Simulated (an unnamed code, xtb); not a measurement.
**Ligand exchange: HF + C4H10O → HOF + C4H10**

Species: HF (hydrogen fluoride), singlet; C4H10O (2-methyl-1-propanol) `CC(C)CO`, singlet; HOF (hypofluorous acid) `OF`, singlet; C4H10 (isobutane) `CC(C)C`, singlet. The partners trade H for OH: F–H and C–OH bonds give way to F–OH and C–H.

Shapes, held fixed at every level: PBE0-D4/def2-TZVP. Flexible molecules stand in one conformer, not always the lowest. Programs: unnamed code, xtb 6.7.1, xtb 6.7.1 later snapshot. Electronic energies: no zero-point or thermal term.

Question: Estimate ΔE of this reaction.

Answer: The highest level, CCSD(T)/CBS estimate, gives ΔE = +343.6 kJ/mol; the levels span +273.9 to +357.5. GFN1-xTB strays far from the other rows. The column of differences is taken from that level and isn't an error. No measured value is set beside it here. The CBS estimate extrapolates MP2 from def2-TZVPP and def2-QZVPP and adds CCSD(T) − MP2 in the triple-zeta set, cores frozen. Core time is wall time times threads, on shared x86 and Arm servers, and rough.

```json
{"level": "GFN1-xTB", "kind": "semi-empirical", "ΔE (kJ/mol)": "+273.9", "less CCSD(T)/CBS estimate": "-69.7", "core time (sum over the molecules)": "–"}
{"level": "B3LYP-D4/def2-TZVPP", "kind": "global hybrid", "ΔE (kJ/mol)": "+320.3", "less CCSD(T)/CBS estimate": "-23.3", "core time (sum over the molecules)": "24 s"}
{"level": "wB97X-V/def2-TZVPP", "kind": "range-separated hybrid", "ΔE (kJ/mol)": "+324.6", "less CCSD(T)/CBS estimate": "-19.0", "core time (sum over the molecules)": "35 s"}
{"level": "B2PLYP/def2-TZVPP", "kind": "double hybrid", "ΔE (kJ/mol)": "+329.8", "less CCSD(T)/CBS estimate": "-13.8", "core time (sum over the molecules)": "28 s"}
{"level": "MP2/def2-TZVPP", "kind": "perturbation theory", "ΔE (kJ/mol)": "+357.5", "less CCSD(T)/CBS estimate": "+13.9", "core time (sum over the molecules)": "–"}
{"level": "CCSD(T)/def2-TZVPP", "kind": "coupled cluster or CI", "ΔE (kJ/mol)": "+335.2", "less CCSD(T)/CBS estimate": "-8.4", "core time (sum over the molecules)": "13 min"}
{"level": "CCSD/def2-TZVPP", "kind": "coupled cluster or CI", "ΔE (kJ/mol)": "+340.2", "less CCSD(T)/CBS estimate": "-3.4", "core time (sum over the molecules)": "–"}
{"level": "CCSD(T)/CBS estimate", "kind": "coupled cluster or CI", "ΔE (kJ/mol)": "+343.6", "less CCSD(T)/CBS estimate": "0.0", "core time (sum over the molecules)": "15 min"}
```

Run times: wall time, on various AMD EPYC, Arm Neoverse and Intel Xeon processors (where recorded). B3LYP-D4/def2-TZVPP single point in the unnamed code (4 runs, 2 to 15 atoms), 0.25 to 4.4 s each on 2 to 4 threads; wB97X-V/def2-TZVPP single point in the unnamed code (4 runs, 2 to 15 atoms), 0.4 to 6.5 s each on 2 to 4 threads; PBE0-D4/def2-TZVP vibrational analysis in the unnamed code (3 runs, 2 to 14 atoms), 1.2 to 83 s each on 2 to 4 threads; CCSD(T)/def2-TZVPP single point in the unnamed code (4 runs, 2 to 15 atoms), 0.25 s to 6.7 min each on 2 to 4 threads. Each time covers all that its run computed. Some hosts were shared with other jobs. The unnamed code was a development build.
